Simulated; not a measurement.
The input, for the program:

```yaml
crystal:
  periodic: [false, false, false]
  atoms:
    - {symbol: W, position_ang: [0.000000, 0.000000, 0.000000]}
    - {symbol: N, position_ang: [0.000000, 0.000000, 1.683800]}
basis:
  gaussian: {orbitals: def2-SVP}
total_charge: 1
magnetization: {spin_polarized: false, initial_magnetization: 4}
correlation: {method: fic_mrcisd_q_relaxed, electrons: outside_noble_gas, active_space: {window: {electrons: 10, orbitals: 10}, shells: [{species: "N", l: s, shell: 2}, {species: "N", l: p, shell: 2}, {species: W, l: s, shell: 6}, {species: W, l: d, shell: 5}]}}
```

```sh
$ dft run in.yaml --threads 1 --pin off --events-out ev --progress --plain --max-ram 2393MiB
```

The program prints:

```
842 factors; integrals over basis functions are off by at most 1.4e-7 eV
mean field evaluation 1: about -3269.5445 eV, gradient 4.8e1 eV
mean field evaluation 2: about -3269.5525 eV, gradient 4.8e1 eV
mean field evaluation 4: about -3275.4670 eV, gradient 5.1e0 eV
mean field evaluation 8: about -3275.6692 eV, gradient 8.0e-2 eV
mean field evaluation 16: about -3272.5047 eV, gradient 1.3e1 eV
mean field evaluation 32: about -3271.6656 eV, gradient 3.2e0 eV
mean field evaluation 64: about -3275.6683 eV, gradient 1.1e-1 eV
mean field evaluation 96: about -3273.6976 eV, gradient 2.4e-1 eV
mean field evaluation 128: about -3275.4587 eV, gradient 5.1e0 eV
mean field -3275.66947983 eV, -120.3786330551 hartree, gradient 1.3e-6 eV, S^2 6.000000; 13 other end points of the search recorded, 0 dependent functions left out
reference -3275.66947983 eV, -120.3786330551 hartree; 12, 8 occupied and 34, 38 virtual orbitals, 842 factors
state -3279.48157774 eV, -120.5187250694 hartree
contracted CI cycle   1: correlation -0.00000000 eV, -0.0000000000 hartree, residual 1.78e1 eV
contracted CI cycle   2: correlation -3.53240410 eV, -0.1298134564 hartree, residual 3.20e0 eV
contracted CI cycle   3: correlation -3.65335701 eV, -0.1342583938 hartree, residual 1.02e0 eV
contracted CI cycle   4: correlation -3.66725852 eV, -0.1347692649 hartree, residual 4.19e-1 eV
contracted CI cycle   5: correlation -3.66981099 eV, -0.1348630665 hartree, residual 2.32e-1 eV
contracted CI cycle   6: correlation -3.67061076 eV, -0.1348924573 hartree, residual 1.17e-1 eV
contracted CI cycle   7: correlation -3.67077900 eV, -0.1348986403 hartree, residual 7.03e-2 eV
contracted CI cycle   8: correlation -3.67085314 eV, -0.1349013648 hartree, residual 3.35e-2 eV
contracted CI cycle   9: correlation -3.67086767 eV, -0.1349018987 hartree, residual 2.00e-2 eV
contracted CI cycle  10: correlation -3.67087333 eV, -0.1349021066 hartree, residual 9.18e-3 eV
contracted CI cycle  11: correlation -3.67087466 eV, -0.1349021555 hartree, residual 5.68e-3 eV
contracted CI cycle  12: correlation -3.67087517 eV, -0.1349021741 hartree, residual 3.22e-3 eV
contracted CI cycle  13: correlation -3.67087532 eV, -0.1349021799 hartree, residual 1.91e-3 eV
contracted CI cycle  14: correlation -3.67087537 eV, -0.1349021817 hartree, residual 1.01e-3 eV
state -3279.48157774 eV, -120.5187250694 hartree; corrected -3283.34613343 eV, -120.6607448716 hartree
Total energy: -3283.34613343 eV, -120.6607448716 hartree
Checks for a lower state left out: starts, orbital_swaps
```

Ran on 1 thread of Arm Neoverse V2, shared host: 11 s wall, 0.56 GiB peak host memory.
